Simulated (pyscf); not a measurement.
water (H₂O) + [O=SnH]• → HO–SnH•–OH, an addition across a multiple bond or ene-type step (doublet surface; H–O broken, O–Sn, H–O formed). Optimised with ωB97X-D3(BJ)/def2-SVP in PySCF. Correlated levels are frozen-core, on RHF or UHF. ΔMP2 is the change of the MP2 total energy from the triple- to the quadruple-zeta basis. Energies in kcal/mol from the separated reactants.

Small-basis levels: PySCF, no dispersion term, spherical d functions. AM1 to PM7: differences of heats of formation from MOPAC. GFN2-xTB: tblite. Open shells are spin-unrestricted. 

| level | barrier | reaction energy |
|---|---|---|
| HF/6-31G*+LANL2DZ | 7.6 | -31.3 |
| MP2/6-31G*+LANL2DZ | -5.6 | -62.8 |
| PBE/6-31G*+LANL2DZ | … | -50.4 |
| B3LYP/LANL2DZ | -16.1 | -51.0 |
| B3LYP/6-31G*+LANL2DZ | -16.3 | -49.9 |
| M06-2X/6-31G*+LANL2DZ | … | -55.1 |
| PBE/def2-SVP | -19.6 | -43.7 |
| GFN2-xTB | -4.7 | -34.7 |
| PM6 | -9.4 | -48.6 |
| CCSD(T)/def2-TZVPP + ΔMP2(QZVPP) | … | -48.7 |

Question: Complete the blanks.

Answer: 
- PBE/6-31G*+LANL2DZ, barrier: -22.2
- M06-2X/6-31G*+LANL2DZ, barrier: -17.3
- CCSD(T)/def2-TZVPP + ΔMP2(QZVPP), barrier: -8.2

Against the last row the barrier runs from -14.0 (PBE/6-31G*+LANL2DZ) to +15.8 kcal/mol (HF/6-31G*+LANL2DZ). CCSD(T)/def2-TZVPP + ΔMP2(QZVPP) has limits of its own. On the reactant side the descent ends in an adduct with a O–Sn contact, 15.4 kcal/mol under the separated species and 4.6 kcal/mol under the saddle at ωB97X-D3(BJ)/def2-TZVP. At CCSD(T) the saddle lies under the separated reactants, which points to a path from their complex (located at ωB97X-D3(BJ) alone). What is counted as formed (O–Sn) is already present as a longer contact in the reactant adduct; forming that adduct is a step of its own. At ωB97X-D3(BJ) the barrier from the zero used here is -10.8 kcal/mol. This is the saddle that the search found; another between the same sides may lie lower. The CCSD(T) − MP2 part came from the unnamed code, without density fitting, on the same reference. An open-shell T1 diagnostic exceeds 0.045. In the def2 bases the frozen core leaves tin's 4d shell correlated in the MP2 and CC values behind the last row, and def2-TZVPP describes it poorly, which can shift differences by a few kcal/mol. Tin carries the def2 core potential in the def2 bases and the LANL2DZ one, which leaves only its 5s and 5p electrons, in the LANL2DZ rows, both without spin-orbit coupling.
